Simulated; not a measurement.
We consider rock-salt LiBr, described by r²SCAN (plane waves, PAW).

A relaxed, unreconstructed slab of the (100) face has 12 atoms, two equal faces of 15.012 Å² each and an energy of -18008.4921 eV. A bulk cell of 4 atoms with the same orientation and in-plane k mesh has -6002.9275 eV. Energies are extrapolated to zero smearing.

Numerical settings: plane-wave cutoff 500 eV, 8×8×1 k mesh (along the axes of the cell as run), gaussian smearing 0.02 eV, scalar-relativistic PAW data made under PBE.

Worked out: γ = (E_slab − N E_bulk per atom)/2A = [-18008.4921 − 12 × (-6002.9275/4)]/(2 × 15.012) = 0.0097 eV/Å². With 16.022 J/m² per eV/Å² this is 0.15 J/m², or 0.15 eV per surface cell and face.
